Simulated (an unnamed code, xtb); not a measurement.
**C2HClF−: where a starting geometry ends**

The starting geometry of this gas-phase singlet has its atoms placed at random.

```xyz
5

C     0.5117   -0.0658   -1.7597
C     0.0489    0.5664    1.9315
Cl   -1.3148   -0.4176    0.0995
F     0.3155    0.3778   -0.6676
H     0.2773    0.9546    0.5439
```

Task: One run relaxed it with r2SCAN-D4/def2-SVPD. What is a likely outcome?

Result: It ends as a structure with Cl3 bridging C1 and C2, given below by its coordinates. Distances that change by over a tenth: C1–F4 (1.20 → 1.39 Å). Contacts that close: C1–Cl3 (2.63 → 1.80 Å), C2–Cl3 (2.49 → 1.73 Å), C2–H5 (1.46 → 1.12 Å).

The energy falls by 7.14 eV over 20 steps:

```tsv
step	E − E(last) (eV)
1	7.142
3	2.371
5	1.361
7	1.110
9	0.890
12	0.361
14	0.015
16	0.001
18	0.000
20	0.000
```

Final geometry (Å):

```xyz
5

C     0.0232   -0.3738   -1.5098
C    -0.6570    0.4797    1.5693
Cl   -0.8412   -0.3500    0.0665
F     1.0706    0.5332   -1.3699
H     0.2430    1.1261    1.3916
```

From the same start GFN2-xTB ends elsewhere, in pieces: CHCl + CF.

From so rough a start the end depends on the optimiser's path, so another program may land elsewhere. No frequencies were run, so the end isn't proven a minimum. Run with the unnamed code, 120 s on 1 thread of AMD EPYC (Zen 3) (shared host).
